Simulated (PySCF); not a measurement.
Geometries of 5 isomers of C3H2FNO, from PBE0-D3(BJ)/def2-SVP geometry optimisation, gas phase in PySCF 2.14.0. One conformer each, no zero-point energy, no frequencies.

Task: Which is lowest in electronic energy at this level?
A.
```xyz
8
angstrom
F     -1.695   -1.506    0.035
C     -0.746   -0.618    0.014
C     -0.726    0.738   -0.008
N      0.600    1.127   -0.025
C      1.273    0.030   -0.013
O      0.506   -1.087    0.012
H     -1.559    1.437   -0.012
H      2.351   -0.116   -0.020
```
B.
```xyz
8
angstrom
F     -0.417    0.620   -1.918
C     -0.166    0.229   -0.686
C      1.018   -0.386   -0.208
N      0.914   -0.638    1.071
O     -0.315   -0.203    1.451
C     -0.969    0.319    0.410
H      1.925   -0.647   -0.752
H     -1.969    0.707    0.584
```
C.
```xyz
8
angstrom
F      1.849   -0.047    1.434
C      0.820   -0.147    0.649
C      0.054    0.787    0.024
C     -0.883   -0.035   -0.657
N     -0.678   -1.310   -0.448
O      0.412   -1.374    0.388
H      0.150    1.868    0.049
H     -1.711    0.267   -1.299
```
D.
```xyz
8
angstrom
F      1.648   -0.388    1.966
C      0.767   -0.363    0.999
C     -0.117    0.704    0.697
C     -0.787    0.205   -0.377
O     -0.344   -1.018   -0.669
N      0.639   -1.382    0.199
H     -0.221    1.662    1.197
H     -1.579    0.594   -1.014
```
E.
```xyz
8
angstrom
F      2.405    0.309   -0.627
C      1.175    0.057   -0.307
N      0.621   -1.087   -0.166
C     -0.683   -0.762    0.171
C     -0.815    0.587    0.209
O      0.406    1.121   -0.107
H     -1.435   -1.525    0.364
H     -1.620    1.285    0.418
```

Result: E. That is `FC1=NC=CO1`, 3.8 kcal/mol below the next.

```
  SMILES             atoms numbered as above      E (Eh)  relative (kcal/mol)  relative (kJ/mol)  dipole (D)
Fc1ncco1  [F:1][c:2]1[n:3][cH:4][cH:5][o:6]1  -344.69070                  0.0                0.0        2.36
Fc1cnco1  [F:1][c:2]1[cH:3][n:4][cH:5][o:6]1  -344.68459                  3.8               16.1        0.67
Fc1ccno1  [F:1][c:2]1[cH:3][cH:4][n:5][o:6]1  -344.64808                 26.7              111.9        2.70
Fc1ccon1  [F:1][c:2]1[cH:3][cH:4][o:5][n:6]1  -344.64788                 26.9              112.4        3.38
Fc1cnoc1  [F:1][c:2]1[cH:3][n:4][o:5][cH:6]1  -344.63814                 33.0              138.0        1.68
```

As drawn, the highest has an N–O linkage, which the lowest lacks.

Timing: 5 timed runs behind this (PBE0-D3(BJ)/def2-SVP geometry optimisation; inputs of 8 atoms) needed 20 to 40 s of wall time each (median 22 s), on one thread of Arm Neoverse N1 (where recorded). Some hosts were shared, so the times are rough.
